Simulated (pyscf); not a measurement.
F–N(F)–F + F–SiH₃ → HF + F–SiH₂–N(F)–F, a four-centre exchange (singlet surface; F–N, H–Si broken, F–H, N–Si formed). Optimised with ωB97X-D3(BJ)/def2-SVP in PySCF. Energies in eV from the separated reactants.

Small-basis levels: PySCF, no dispersion term, spherical d functions. AM1 to PM7: differences of heats of formation from MOPAC. GFN2-xTB: tblite. Cost: rough CPU time at the saddle relative to B3LYP/6-31G*, from one job on a shared machine. PBE's 3 belongs to this run and not to the functional: an SCF step with a GGA normally costs no more than one with a hybrid.

```
level                   barrier  reaction energy        cost
----------------------  -------  ---------------  ----------
PBE/6-31G*                 2.18            -1.32           3
B3LYP/STO-3G               3.18            +0.21         0.6
B3LYP/6-31G*               2.85            -1.56           1
PBE/def2-SVP               2.01            -1.58           3
GFN2-xTB                    2.99            -1.14           –
AM1                         4.38            -1.88           –
PM6                         3.53            -1.94           –
ωB97M-D3(BJ)/def2-TZVP     3.29            -2.08           –
```

Against the last row the barrier runs from -1.28 (PBE/def2-SVP) to +1.08 eV (AM1). ωB97M-D3(BJ)/def2-TZVP has limits of its own. The same reactants have a lower exit, to F–SiH₂–F + F–NH–F (barrier +2.53 eV at ωB97M-D3(BJ), against +3.29 eV here). F–SiH₂–N(F)–F lies 8.99 eV over its isomer H₂N–Si(F)(F)–F (electronic energy, ωB97M-D3(BJ)). This is the saddle that the search found; another between the same sides may lie lower. A restricted solution here is unstable towards spin polarisation, so biradical character is likely and single-reference numbers are less safe.
